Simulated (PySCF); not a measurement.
Isomers of C4H7N.

All values: PBE0/def2-SVPD (PySCF) at PBE0-D3(BJ)/def2-SVP geometries, gas phase, one conformer each. Core orbitals are frozen in the response; Δα² is half the sum of the squared differences of the principal polarisabilities.

Question: Rank by HOMO energy, lowest first.
A. `[CH2:1]=[C:2]=[CH:3][CH2:4][NH2:5]` with C2–C3–C4–N5 -115°, C3–C4–N5–H 56° and -60°
B. `[H]/[N:5]=[CH:4]\[CH2:3][CH:2]=[CH2:1]` with C1–C2–C3–C4 114°, C2–C3–C4–N5 120°
C. `CC1=N[C@H]1C`
D. `[CH:1]1=[CH:2][CH2:3][NH:4][CH2:5]1` with C1–C2–C3–N4 -11°, C2–C3–N4–C5 18°, C3–N4–C5–C1 -18°, C2–C1–C5–N4 11°
E. isobutyronitrile, `C(#N)C(C)C`

Answer: E (-9.25 eV), B (-7.47 eV), C (-7.34 eV), A (-6.90 eV), D (-6.55 eV).

Question: Rank by mean static polarisability, highest first.
A. `CC1=N[C@H]1C`
B. `[CH2:1]=[CH:2]/[N:3]=[CH:4]\[CH3:5]` with C1–C2–N3–C4 65°
C. `[CH2:1]=[C:2]=[CH:3][CH2:4][NH2:5]` with C2–C3–C4–N5 -115°, C3–C4–N5–H 56° and -60°

Answer: C (9.39 Å³), B (8.81 Å³), A (8.01 Å³).

Question: Rank by HOMO–LUMO gap, lowest first.
A. `[H]/[N:1]=[CH:2]\[CH:3]1[CH2:4][CH2:5]1` with N1–C2–C3–C4 -26°
B. `[CH2:1]=[C:2]=[CH:3][CH2:4][NH2:5]` with C2–C3–C4–N5 -115°, C3–C4–N5–H 56° and -60°
C. `[CH3:1][CH2:2][CH2:3][C:4]#[N:5]` with C1–C2–C3–C4 180° (butanenitrile)
D. `[H]/[N:5]=[CH:4]\[CH2:3][CH:2]=[CH2:1]` with C1–C2–C3–C4 114°, C2–C3–C4–N5 120°
E. `[CH2:1]=[CH:2]/[N:3]=[CH:4]\[CH3:5]` with C1–C2–N3–C4 65°

Answer: E (5.93 eV), D (6.82 eV), B (7.01 eV), A (7.25 eV), C (9.61 eV).

All values together:

```
       SMILES  μ (D)  HOMO (eV)  LUMO (eV)  α (Å³)  Δα (Å³)  ΔSCF removal energy (eV)
     CC(C)C#N   4.16      -9.25       0.25    7.83     2.39                     11.53
       CCCC#N   4.27      -9.30       0.31    7.90     3.52                     11.56
 [H]/N=C\CC=C   2.42      -7.47      -0.65    8.68     5.07                      9.48
 CC1=N[C@H]1C   2.70      -7.34      -0.08    8.01     2.79                      9.50
      C=C=CCN   1.05      -6.90       0.11    9.39     6.78                      8.90
     C1=CCNC1   1.19      -6.55       0.40    7.98     2.70                      8.72
[H]/N=C\C1CC1   2.88      -7.55      -0.31    7.94     2.01                      9.79
    C=C/N=C\C   1.99      -6.52      -0.59    8.81     4.21                      8.54
```

Conformers: `[CH3:1][CH2:2][CH2:3][C:4]#[N:5]` with C1–C2–C3–C4 180°; `[H]/[N:5]=[CH:4]\[CH2:3][CH:2]=[CH2:1]` with C1–C2–C3–C4 114°, C2–C3–C4–N5 120°; `[CH2:1]=[C:2]=[CH:3][CH2:4][NH2:5]` with C2–C3–C4–N5 -115°, C3–C4–N5–H 56° and -60°; `[CH:1]1=[CH:2][CH2:3][NH:4][CH2:5]1` with C1–C2–C3–N4 -11°, C2–C3–N4–C5 18°, C3–N4–C5–C1 -18°, C2–C1–C5–N4 11°; `[H]/[N:1]=[CH:2]\[CH:3]1[CH2:4][CH2:5]1` with N1–C2–C3–C4 -26°; `[CH2:1]=[CH:2]/[N:3]=[CH:4]\[CH3:5]` with C1–C2–N3–C4 65°.

By how much does the ΔSCF value exceed −ε(HOMO) over the species that have both?

By 2.00 to 2.28 eV, 2.14 eV on average, over 8 species.

Timing: 8 timed runs behind this (TDDFT PBE0/def2-SVPD; inputs of 12 atoms) took 26 to 90 s of wall time each (median 60 s), on one thread of Arm Neoverse V1 or Intel Xeon 6975P-C (where recorded). Some hosts were shared with other jobs, which can slow a run.
